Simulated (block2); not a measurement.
# NF3 (nitrogen trifluoride): a chain of runs, part 2 of 3

block2 0.5.4. The steps go on from the part before.

## Step 4: The doublet cation: a single-point energy at DMRG/STO-3G (start occupation bias 0.1) (run 10)

run_dmrg.py reads:

```python
import numpy as np
from pyscf import gto, mcscf, mp, scf
from pyblock2._pyscf.ao2mo import integrals as itg
from pyblock2.driver.core import DMRGDriver, SymmetryTypes

mol = gto.M(atom=[
    ("F", (0.614010, 0.000340, 1.066930)),
    ("N", (0.353420, -0.074150, -0.266250)),
    ("F", (-0.636280, -1.006490, -0.312240)),
    ("F", (-0.331150, 1.080310, -0.488440)),
], basis="sto-3g", charge=1, spin=1, verbose=3, max_memory=2000)
print("basis functions = %d" % (mol.nao))
mf = scf.ROHF(mol)
mf.conv_tol = 1e-10
mf.max_cycle = 200
mf.kernel()
if not mf.converged:
    mf = mf.newton().run(mf.mo_coeff, mf.mo_occ)
print(f"E(SCF) = {mf.e_tot:.10f}")
# rotate to MP2 natural orbitals
occ_no, mo = mcscf.addons.make_natural_orbitals(mp.MP2(mf.to_uhf(), frozen=4).run())
mf.mo_coeff = mo
ncas, n_elec, spin, ecore, h1e, g2e, orb_sym = itg.get_rhf_integrals(mf, ncore=4, ncas=16, pg_symm=False, g2e_symm=1)
dmrg = DMRGDriver(scratch="./tmp", symm_type=SymmetryTypes.SU2, stack_mem=1500 << 20, n_threads=1)
# orbital ordering
idx = dmrg.orbital_reordering(h1e, g2e, method="fiedler")
print("orbital order:", idx.tolist())
h1e = h1e[np.ix_(idx, idx)]
g2e = g2e[np.ix_(idx, idx, idx, idx)]
orb_sym = np.array(orb_sym)[idx]
dmrg.initialize_system(n_sites=ncas, n_elec=n_elec, spin=spin, orb_sym=orb_sym)
mpo = dmrg.get_qc_mpo(h1e=h1e, g2e=g2e, ecore=ecore, iprint=1)
occs = np.array([1.9] * 12 + [1.0] * 1 + [0.1] * 3)[idx]
psi = dmrg.get_random_mps(tag="GS", bond_dim=10, nroots=1, occs=occs)
bond_dims = [10] * 3 + [20] * 4
noises = [0.0001] * 3 + [1e-05] * 4 + [0]
thrds = [1e-08] * 7
e = dmrg.dmrg(mpo, psi, n_sweeps=13, tol=1e-07, bond_dims=bond_dims, noises=noises, thrds=thrds, iprint=2)
ms, dws, es = dmrg.get_dmrg_results()
print("discarded weight = %.3e" % (dws[-1]))
print("E(final) = %.10f" % (e))
dm1 = dmrg.get_1pdm(psi)
print("NOONs =", np.round(np.linalg.eigvalsh(dm1)[::-1], 5).tolist())
c_act = mf.mo_coeff[:, 4:20][:, idx]
dm_ao = c_act @ dm1 @ c_act.T + 2 * mf.mo_coeff[:, :4] @ mf.mo_coeff[:, :4].T
print("dipole / D =", np.round(scf.hf.dip_moment(mol, dm_ao, verbose=0), 4).tolist())
print("max block entropy = %.4f" % (max(dmrg.get_bipartite_entanglement(psi))))
```

Command:

```console
$ python run_dmrg.py
```

Output:

```text
basis functions = 20
converged SCF energy = -347.386976833147
E(SCF) = -347.3869768331
E(UMP2) = -347.526078930672  E_corr = -0.139102097525197
E(SCS-UMP2) = -347.531066570719  E_corr = -0.144089737572444
orbital order: [13, 14, 11, 10, 9, 15, 12, 8, 2, 1, 0, 6, 7, 4, 5, 3]
integral symmetrize error =  0.0
integral cutoff error =  0.0
mpo terms =      37078

Build MPO | Nsites =    16 | Nterms =      37078 | Algorithm = FastBIP | Cutoff = 1.00e-20
 Site =     0 /    16 .. Mmpo =    14 DW = 0.00e+00 NNZ =       14 SPT = 0.0000 Tmvc = 0.001 T = 0.004
 Site =     1 /    16 .. Mmpo =    50 DW = 0.00e+00 NNZ =       56 SPT = 0.9200 Tmvc = 0.002 T = 0.005
 Site =     2 /    16 .. Mmpo =    76 DW = 0.00e+00 NNZ =      891 SPT = 0.7655 Tmvc = 0.002 T = 0.006
 Site =     3 /    16 .. Mmpo =   106 DW = 0.00e+00 NNZ =     1029 SPT = 0.8723 Tmvc = 0.002 T = 0.007
 Site =     4 /    16 .. Mmpo =   144 DW = 0.00e+00 NNZ =     1545 SPT = 0.8988 Tmvc = 0.002 T = 0.008
 Site =     5 /    16 .. Mmpo =   190 DW = 0.00e+00 NNZ =     2095 SPT = 0.9234 Tmvc = 0.002 T = 0.009
 Site =     6 /    16 .. Mmpo =   244 DW = 0.00e+00 NNZ =     2652 SPT = 0.9428 Tmvc = 0.003 T = 0.009
 Site =     7 /    16 .. Mmpo =   306 DW = 0.00e+00 NNZ =     3174 SPT = 0.9575 Tmvc = 0.003 T = 0.009
 Site =     8 /    16 .. Mmpo =   244 DW = 0.00e+00 NNZ =    16161 SPT = 0.7836 Tmvc = 0.003 T = 0.017
 Site =     9 /    16 .. Mmpo =   190 DW = 0.00e+00 NNZ =     2651 SPT = 0.9428 Tmvc = 0.001 T = 0.005
 Site =    10 /    16 .. Mmpo =   144 DW = 0.00e+00 NNZ =     2098 SPT = 0.9233 Tmvc = 0.001 T = 0.004
 Site =    11 /    16 .. Mmpo =   106 DW = 0.00e+00 NNZ =     1543 SPT = 0.8989 Tmvc = 0.001 T = 0.003
 Site =    12 /    16 .. Mmpo =    76 DW = 0.00e+00 NNZ =     1027 SPT = 0.8725 Tmvc = 0.000 T = 0.002
 Site =    13 /    16 .. Mmpo =    50 DW = 0.00e+00 NNZ =      895 SPT = 0.7645 Tmvc = 0.000 T = 0.001
 Site =    14 /    16 .. Mmpo =    14 DW = 0.00e+00 NNZ =       56 SPT = 0.9200 Tmvc = 0.000 T = 0.000
 Site =    15 /    16 .. Mmpo =     1 DW = 0.00e+00 NNZ =       14 SPT = 0.0000 Tmvc = 0.000 T = 0.000
Ttotal =      0.087 Tmvc-total = 0.022 MPO bond dimension =   306 MaxDW = 0.00e+00
NNZ =        35901 SIZE =       352436 SPT = 0.8981

Rank =     0 Ttotal =      0.089 MPO method = FastBipartite bond dimension =     306 NNZ =        35901 SIZE =       352436 SPT = 0.8981
Environment initialization | Nsites =    16 | Center =     0
 INIT-R <-- Site =   13 ..  Bmem =   200 B Rmem =   112 B T = 0.00
 INIT-R <-- Site =   12 ..  Bmem = 3.04 KB Rmem =   320 B T = 0.00
 INIT-R <-- Site =   11 ..  Bmem = 5.00 KB Rmem = 1.25 KB T = 0.00
 INIT-R <-- Site =   10 ..  Bmem = 16.8 KB Rmem = 3.36 KB T = 0.00
 INIT-R <-- Site =    9 ..  Bmem = 41.8 KB Rmem = 4.70 KB T = 0.00
 INIT-R <-- Site =    8 ..  Bmem = 53.9 KB Rmem = 10.7 KB T = 0.00
 INIT-R <-- Site =    7 ..  Bmem =  111 KB Rmem = 14.0 KB T = 0.00
 INIT-R <-- Site =    6 ..  Bmem =  138 KB Rmem = 17.9 KB T = 0.01
 INIT-R <-- Site =    5 ..  Bmem =  111 KB Rmem = 21.4 KB T = 0.00
 INIT-R <-- Site =    4 ..  Bmem =  130 KB Rmem = 25.5 KB T = 0.00
 INIT-R <-- Site =    3 ..  Bmem =  177 KB Rmem = 28.9 KB T = 0.00
 INIT-R <-- Site =    2 ..  Bmem =  191 KB Rmem = 19.8 KB T = 0.00
 INIT-R <-- Site =    1 ..  Bmem =  144 KB Rmem = 12.7 KB T = 0.00
 INIT-R <-- Site =    0 ..  Bmem = 86.4 KB Rmem = 6.96 KB T = 0.00
Time init sweep =        0.034 | MaxBmem =  191 KB | MaxRmem = 19.8 KB
 | Tread = 0.000 | Twrite = 0.001 | Tfpread = 0.000 | Tfpwrite = 0.000 | data = 168 KB | cpsd = 138 KB | Tasync = 0.000

[... 1 line left out ...]
 --> Site =    0-   1 .. Mmps =    2 Ndav =  10 E =   -347.3873581789 Error = 0.00e+00 FLOPS = 1.97e+07 Tdav = 0.00 T = 0.00
[... 3 lines left out ...]
 --> Site =    4-   5 .. Mmps =   10 Ndav =   9 E =   -347.4463217556 Error = 3.53e-04 FLOPS = 1.46e+09 Tdav = 0.00 T = 0.01
[... 3 lines left out ...]
 --> Site =    8-   9 .. Mmps =   10 Ndav =   6 E =   -347.4648791582 Error = 4.21e-08 FLOPS = 6.77e+08 Tdav = 0.00 T = 0.04
[... 3 lines left out ...]
 --> Site =   12-  13 .. Mmps =   10 Ndav =   4 E =   -347.4669818583 Error = 1.60e-10 FLOPS = 1.79e+08 Tdav = 0.00 T = 0.00
[... 12 lines left out ...]
 <-- Site =   13-  14 .. Mmps =    7 Ndav =   2 E =   -347.4670178473 Error = 0.00e+00 FLOPS = 1.16e+08 Tdav = 0.00 T = 0.00
[... 3 lines left out ...]
 <-- Site =    9-  10 .. Mmps =   10 Ndav =   4 E =   -347.4670483416 Error = 1.14e-06 FLOPS = 8.65e+08 Tdav = 0.00 T = 0.01
[... 3 lines left out ...]
 <-- Site =    5-   6 .. Mmps =   10 Ndav =   7 E =   -347.4706277119 Error = 1.37e-03 FLOPS = 1.58e+09 Tdav = 0.00 T = 0.01
[... 3 lines left out ...]
 <-- Site =    1-   2 .. Mmps =   10 Ndav =   5 E =   -347.4816838395 Error = 3.31e-06 FLOPS = 2.47e+08 Tdav = 0.00 T = 0.00
[... 12 lines left out ...]
 --> Site =    2-   3 .. Mmps =   10 Ndav =   7 E =   -347.5170888285 Error = 7.70e-03 FLOPS = 6.58e+08 Tdav = 0.00 T = 0.01
[... 3 lines left out ...]
 --> Site =    6-   7 .. Mmps =   10 Ndav =   7 E =   -347.5085307716 Error = 1.94e-05 FLOPS = 1.20e+09 Tdav = 0.00 T = 0.02
[... 3 lines left out ...]
 --> Site =   10-  11 .. Mmps =   10 Ndav =   5 E =   -347.5095986391 Error = 1.30e-07 FLOPS = 7.52e+08 Tdav = 0.00 T = 0.01
[... 3 lines left out ...]
 --> Site =   14-  15 .. Mmps =   10 Ndav =   1 E =   -347.5096924980 Error = 1.02e-16 FLOPS = 2.41e+07 Tdav = 0.00 T = 0.00
[... 12 lines left out ...]
 <-- Site =   11-  12 .. Mmps =   20 Ndav =   2 E =   -347.5096925068 Error = 3.90e-16 FLOPS = 4.33e+08 Tdav = 0.00 T = 0.01
[... 3 lines left out ...]
 <-- Site =    7-   8 .. Mmps =   20 Ndav =   4 E =   -347.5097037018 Error = 2.05e-10 FLOPS = 1.39e+09 Tdav = 0.00 T = 0.06
[... 3 lines left out ...]
 <-- Site =    3-   4 .. Mmps =   20 Ndav =   8 E =   -347.5204218254 Error = 2.65e-05 FLOPS = 1.51e+09 Tdav = 0.00 T = 0.02
[... 12 lines left out ...]
 --> Site =    0-   1 .. Mmps =    4 Ndav =   1 E =   -347.5356543438 Error = 0.00e+00 FLOPS = 1.49e+08 Tdav = 0.00 T = 0.00
[... 3 lines left out ...]
 --> Site =    4-   5 .. Mmps =   20 Ndav =   9 E =   -347.5425647970 Error = 7.04e-04 FLOPS = 3.45e+09 Tdav = 0.01 T = 0.02
[... 3 lines left out ...]
 --> Site =    8-   9 .. Mmps =   20 Ndav =   5 E =   -347.5453303307 Error = 3.05e-07 FLOPS = 2.77e+09 Tdav = 0.00 T = 0.08
[... 3 lines left out ...]
 --> Site =   12-  13 .. Mmps =   20 Ndav =   2 E =   -347.5466733861 Error = 2.33e-09 FLOPS = 8.55e+08 Tdav = 0.00 T = 0.01
[... 12 lines left out ...]
 <-- Site =   13-  14 .. Mmps =    9 Ndav =   1 E =   -347.5466733861 Error = 0.00e+00 FLOPS = 3.46e+08 Tdav = 0.00 T = 0.01
[... 3 lines left out ...]
 <-- Site =    9-  10 .. Mmps =   20 Ndav =   4 E =   -347.5466824369 Error = 1.30e-07 FLOPS = 2.38e+09 Tdav = 0.00 T = 0.02
[... 3 lines left out ...]
 <-- Site =    5-   6 .. Mmps =   20 Ndav =   8 E =   -347.5489862476 Error = 6.19e-04 FLOPS = 3.62e+09 Tdav = 0.01 T = 0.03
[... 3 lines left out ...]
 <-- Site =    1-   2 .. Mmps =   20 Ndav =   5 E =   -347.5491399875 Error = 3.59e-07 FLOPS = 7.28e+08 Tdav = 0.00 T = 0.01
[... 12 lines left out ...]
 --> Site =    2-   3 .. Mmps =   20 Ndav =   7 E =   -347.5524387067 Error = 1.39e-03 FLOPS = 1.80e+09 Tdav = 0.00 T = 0.02
[... 3 lines left out ...]
 --> Site =    6-   7 .. Mmps =   20 Ndav =   7 E =   -347.5495852227 Error = 1.30e-04 FLOPS = 4.25e+09 Tdav = 0.00 T = 0.03
[... 2 lines left out ...]
 --> Site =    9-  10 .. Mmps =   20 Ndav =   5 E =   -347.5502447352 Error = 2.21e-07 FLOPS = 2.49e+09 Tdav = 0.00 T = 0.02
 --> Site =   10-  11 .. Mmps =   20 Ndav =   6 E =   -347.5504108161 Error = 8.34e-08 FLOPS = 2.53e+09 Tdav = 0.00 T = 0.02
 --> Site =   11-  12 .. Mmps =   20 Ndav =   5 E =   -347.5504217945 Error = 3.06e-08 FLOPS = 1.82e+09 Tdav = 0.00 T = 0.01
 --> Site =   12-  13 .. Mmps =   20 Ndav =   1 E =   -347.5504217932 Error = 3.82e-09 FLOPS = 6.75e+08 Tdav = 0.00 T = 0.01
 --> Site =   13-  14 .. Mmps =   20 Ndav =   1 E =   -347.5504217932 Error = 6.77e-11 FLOPS = 3.50e+08 Tdav = 0.00 T = 0.01
 --> Site =   14-  15 .. Mmps =   17 Ndav =   1 E =   -347.5504217932 Error = 2.29e-21 FLOPS = 1.29e+08 Tdav = 0.00 T = 0.00
[... 8 lines left out ...]
Sweep =    7 | Direction = backward | Bond dimension =   20 | Noise =  0.00e+00 | Dav threshold =  1.00e-08
 <-- Site =   14-  15 .. Mmps =    3 Ndav =   1 E =   -347.5504217932 Error = 0.00e+00 FLOPS = 1.33e+08 Tdav = 0.00 T = 0.00
 <-- Site =   13-  14 .. Mmps =    8 Ndav =   1 E =   -347.5504217932 Error = 0.00e+00 FLOPS = 3.57e+08 Tdav = 0.00 T = 0.01
 <-- Site =   12-  13 .. Mmps =   14 Ndav =   1 E =   -347.5504217932 Error = 6.58e-25 FLOPS = 6.36e+08 Tdav = 0.00 T = 0.01
 <-- Site =   11-  12 .. Mmps =   20 Ndav =   1 E =   -347.5504217932 Error = 2.05e-20 FLOPS = 9.51e+08 Tdav = 0.00 T = 0.01
 <-- Site =   10-  11 .. Mmps =   20 Ndav =   3 E =   -347.5504221098 Error = 2.78e-19 FLOPS = 2.04e+09 Tdav = 0.00 T = 0.02
 <-- Site =    9-  10 .. Mmps =   20 Ndav =   3 E =   -347.5504230555 Error = 6.72e-08 FLOPS = 2.34e+09 Tdav = 0.00 T = 0.02
 <-- Site =    8-   9 .. Mmps =   20 Ndav =   3 E =   -347.5504240704 Error = 1.64e-07 FLOPS = 2.42e+09 Tdav = 0.00 T = 0.07
 <-- Site =    7-   8 .. Mmps =   20 Ndav =   5 E =   -347.5504298248 Error = 2.64e-07 FLOPS = 3.12e+09 Tdav = 0.00 T = 0.08
 <-- Site =    6-   7 .. Mmps =   20 Ndav =   6 E =   -347.5506971790 Error = 1.32e-04 FLOPS = 4.22e+09 Tdav = 0.00 T = 0.03
 <-- Site =    5-   6 .. Mmps =   20 Ndav =   7 E =   -347.5518478450 Error = 6.76e-04 FLOPS = 3.61e+09 Tdav = 0.01 T = 0.03
 <-- Site =    4-   5 .. Mmps =   20 Ndav =   7 E =   -347.5521614002 Error = 8.07e-04 FLOPS = 3.18e+09 Tdav = 0.00 T = 0.02
 <-- Site =    3-   4 .. Mmps =   20 Ndav =   6 E =   -347.5508585875 Error = 1.34e-04 FLOPS = 2.48e+09 Tdav = 0.00 T = 0.02
 <-- Site =    2-   3 .. Mmps =   20 Ndav =   7 E =   -347.5538247826 Error = 1.37e-03 FLOPS = 1.83e+09 Tdav = 0.00 T = 0.01
 <-- Site =    1-   2 .. Mmps =   20 Ndav =   5 E =   -347.5505453429 Error = 2.10e-18 FLOPS = 7.43e+08 Tdav = 0.00 T = 0.01
 <-- Site =    0-   1 .. Mmps =   13 Ndav =   1 E =   -347.5505453429 Error = 1.68e-20 FLOPS = 1.25e+08 Tdav = 0.00 T = 0.00
Time elapsed =      2.184 | E =    -347.5538247826 | DE = -1.39e-03 | DW = 1.37235e-03
Time sweep =        0.340 | 69.6 MFLOP/SWP
 | Dmem = 172 KB (6%) | Imem = 55.1 KB (97%) | Hmem = 3.30 MB | Wmem = 5.45 KB | Pmem = 0 B
 | Tread = 0.001 | Twrite = 0.002 | Tfpread = 0.001 | Tfpwrite = 0.001 | Tmporead = 0.000
 | data = 941 KB | cpsd = 776 KB | Tasync = 0.000
 | Trot = 0.005 | Tctr = 0.000 | Tint = 0.001 | Tmid = 0.000 | Tdctr = 0.001 | Tdiag = 0.003 | Tinfo = 0.005
 | Teff = 0.280 | Tprt = 0.000 | Teig = 0.025 | Tblk = 0.325 | Tmve = 0.014 | Tdm = 0.000 | Tsplt = 0.001 | Tsvd = 0.000 | Torth = 0.000

Sweep =    8 | Direction =  forward | Bond dimension =   20 | Noise =  0.00e+00 | Dav threshold =  1.00e-08
 --> Site =    0-   1 .. Mmps =    4 Ndav =   1 E =   -347.5505453429 Error = 0.00e+00 FLOPS = 1.53e+08 Tdav = 0.00 T = 0.00
 --> Site =    1-   2 .. Mmps =   15 Ndav =   1 E =   -347.5505453429 Error = 0.00e+00 FLOPS = 4.26e+08 Tdav = 0.00 T = 0.01
 --> Site =    2-   3 .. Mmps =   20 Ndav =   7 E =   -347.5538247835 Error = 1.37e-03 FLOPS = 1.81e+09 Tdav = 0.00 T = 0.01
 --> Site =    3-   4 .. Mmps =   20 Ndav =   6 E =   -347.5508588253 Error = 1.34e-04 FLOPS = 2.40e+09 Tdav = 0.00 T = 0.02
 --> Site =    4-   5 .. Mmps =   20 Ndav =   7 E =   -347.5521730548 Error = 8.11e-04 FLOPS = 3.18e+09 Tdav = 0.00 T = 0.02
 --> Site =    5-   6 .. Mmps =   20 Ndav =   7 E =   -347.5518594137 Error = 6.81e-04 FLOPS = 3.53e+09 Tdav = 0.01 T = 0.03
 --> Site =    6-   7 .. Mmps =   20 Ndav =   7 E =   -347.5507892570 Error = 1.35e-04 FLOPS = 4.27e+09 Tdav = 0.00 T = 0.03
 --> Site =    7-   8 .. Mmps =   20 Ndav =   5 E =   -347.5505391353 Error = 2.51e-07 FLOPS = 3.08e+09 Tdav = 0.00 T = 0.08
 --> Site =    8-   9 .. Mmps =   20 Ndav =   3 E =   -347.5505395726 Error = 1.44e-07 FLOPS = 2.52e+09 Tdav = 0.00 T = 0.08
 --> Site =    9-  10 .. Mmps =   20 Ndav =   3 E =   -347.5505402285 Error = 6.34e-08 FLOPS = 2.35e+09 Tdav = 0.00 T = 0.02
 --> Site =   10-  11 .. Mmps =   20 Ndav =   3 E =   -347.5505407307 Error = 2.70e-09 FLOPS = 2.17e+09 Tdav = 0.00 T = 0.02
 --> Site =   11-  12 .. Mmps =   20 Ndav =   3 E =   -347.5505408899 Error = 3.95e-11 FLOPS = 1.67e+09 Tdav = 0.00 T = 0.01
 --> Site =   12-  13 .. Mmps =   20 Ndav =   1 E =   -347.5505408898 Error = 1.61e-21 FLOPS = 7.06e+08 Tdav = 0.00 T = 0.01
 --> Site =   13-  14 .. Mmps =   13 Ndav =   1 E =   -347.5505408898 Error = 6.07e-21 FLOPS = 3.11e+08 Tdav = 0.00 T = 0.01
 --> Site =   14-  15 .. Mmps =    6 Ndav =   1 E =   -347.5505408898 Error = 7.96e-21 FLOPS = 5.69e+07 Tdav = 0.00 T = 0.00
Time elapsed =      2.531 | E =    -347.5538247835 | DE = -8.71e-10 | DW = 1.37235e-03
Time sweep =        0.347 | 72.3 MFLOP/SWP
 | Dmem = 172 KB (6%) | Imem = 55.1 KB (97%) | Hmem = 3.30 MB | Wmem = 5.45 KB | Pmem = 0 B
 | Tread = 0.003 | Twrite = 0.002 | Tfpread = 0.002 | Tfpwrite = 0.001 | Tmporead = 0.000
 | data = 962 KB | cpsd = 786 KB | Tasync = 0.000
 | Trot = 0.005 | Tctr = 0.000 | Tint = 0.001 | Tmid = 0.000 | Tdctr = 0.003 | Tdiag = 0.003 | Tinfo = 0.007
 | Teff = 0.284 | Tprt = 0.000 | Teig = 0.025 | Tblk = 0.330 | Tmve = 0.016 | Tdm = 0.000 | Tsplt = 0.001 | Tsvd = 0.000 | Torth = 0.000

discarded weight = 1.372e-03
E(final) = -347.5538247835
NOONs = [1.99932, 1.9992, 1.99915, 1.99888, 1.99836, 1.9982, 1.98725, 1.98159, 1.98027, 1.9768, 1.94674, 1.94075, 1.0304, 0.05743, 0.05516, 0.05049]
dipole / D = [0.1956, 0.0441, -0.2073]
max block entropy = 0.4667
```

Wall time 3.9 s (1 thread of Intel Xeon Platinum 8488C (Sapphire Rapids), shared host); peak memory 0.3 GiB.

Runs 11 to 13 aren't shown in full; the table further down has their settings and results.

(Continued in part 3 of 3.)
